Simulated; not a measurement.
CH₄OS₃, SMILES `OC(S)SS`. Total charge 0; spin multiplicity 1.

```xyz
9

O    -0.2105   -0.9578    0.8280
C    -0.4222   -0.4862   -0.4428
S    -1.6798    0.8253   -0.5386
S     1.0905    0.1713   -1.2664
S     1.8317    1.3682    0.2023
H     0.0672   -0.2033    1.3685
H    -0.7113   -1.3327   -1.0680
H    -2.6235    0.1412    0.1346
H     2.6578    0.4741    0.7824
```

(1) What are the harmonic wavenumbers in cm⁻¹ at PBE0-D4/def2-TZVP (finite differences of forces, unscaled)? (Estimate.)

(2) Is this a minimum?

(3) Give the ideal-gas thermochemistry at 298.15 K and 1 bar (rigid rotor, harmonic oscillator; point group C1, symmetry number 1).

(4) And at 400, 500, 600, 800 and 1000 K?

(5) Rotational constants (cm⁻¹)?

## Answers

(1) The calculation gave: 71, 158, 237, 302, 321, 375, 483, 496, 539, 616, 767, 900, 920, 1128, 1184, 1243, 1412, 2652, 2684, 3109, 3734.

(2) Yes, all 21 modes are real.

(3) Zero-point energy 139.5 kJ/mol; H(298) − E = 160.3 kJ/mol; entropy 350.5 J/(mol·K), of which translation 169.4, rotation 117.0, vibration 64.1; G(298) − E = 55.8 kJ/mol. Modes under 100 cm⁻¹ are hindered rotations or soft bends, so the harmonic entropy is rough.

(4) 
```
T (K)  H − E (kJ/mol)  S (J/mol/K)  G − E (kJ/mol)
  400           172.1        384.5            18.3
  500           185.2        413.6           -21.6
  600           199.4        439.5           -64.3
  800           230.2        483.6          -156.7
 1000           263.3        520.6          -257.2
```

(5) 0.123, 0.05325, 0.05125.

Wall-clock times of runs on this molecule (9 atoms): PBE0-D4/def2-TZVP relaxation, 37 s; PBE0-D4/def2-TZVP vibrational analysis, 2.4 min. They ran on 4 threads of Arm Neoverse V2. The hosts were shared, and the program was a development build.
